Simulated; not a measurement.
The gradient vanishes at this geometry of SiH3(Me) (point group C3v).

```xyz
8

Si    -0.8853     0.1047    -0.0224
C      0.9941    -0.1177     0.0252
H     -1.5099    -0.7938    -1.0439
H     -1.2540     1.5139    -0.3680
H     -1.5009    -0.2155     1.3041
H      1.3206    -0.8692    -0.7063
H      1.3269    -0.4473     1.0187
H      1.5084     0.8247    -0.2071
```
Charge 0, spin multiplicity 1.

Question: A frequency calculation with PBE/def2-TZVP, restricted follows. What does it show?

Answer: First-order saddle, 188i cm⁻¹. Harmonic wavenumbers (cm⁻¹): 188i, 550, 550, 680, 831, 831 (the lowest ones). The lowest imaginary mode is the torsion about the Si–C bond: it moves the methyl hydrogens (H6, H7, H8) most and the silyl hydrogens (H3, H4, H5) somewhat less. Stepping along it and relaxing lowers the energy by 1.41 kcal/mol: the bonds are kept (that point against this one: another conformation, H–C–Si–H torsions 60° against 0/120°), and the point group is then C3v (minimum).
